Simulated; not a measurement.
Program: an electronic-structure code.

Input file:

```yaml
crystal:
  periodic: [false, false, false]
  atoms:
    - { symbol: Si, position_ang: [-0.489, 0.4974, -0.3811] }
    - { symbol: O, position_ang: [0.6955, -1.0715, 0.2387] }
    - { symbol: H, position_ang: [-0.8691, -0.2377, -1.6001] }
    - { symbol: H, position_ang: [-1.7266, 0.6338, 0.372] }
    - { symbol: H, position_ang: [0.2149, 1.6743, -0.873] }
    - { symbol: H, position_ang: [0.8804, -0.2219, 1.185] }
    - { symbol: H, position_ang: [0.4638, 0.663, 1.2283] }
    - { symbol: H, position_ang: [0.8302, -1.9373, -0.1699] }
magnetization:
  spin_polarized: true
basis:
  gaussian: { orbitals: def2-SVP }
hamiltonian:
  xc: pbe0
  dispersion: d4
md:
  timestep: -0.5
  n_steps: 25
  ensemble: nve
  temperature: 300.0
  initial_velocities: maxwell_boltzmann
  seed: 20977
```

Run as:

```bash
$ dft run input.yaml --threads 1 --pin off --max-ram 2048MiB --backend cpu --events-out ev --progress --plain --runs-dir out
```

Question: What happens when this is run?

Answer: The program refused the input.

```
Error: invalid value for `md.timestep`: must be finite and > 0; got -0.5 fs
```

Timing: the PBE0-D4/def2-SVP dynamics run behind this (8 atoms in its input) lasted 0.03 s of wall time on one thread of Arm Neoverse V1. The host was shared with other jobs. The program was a development build.
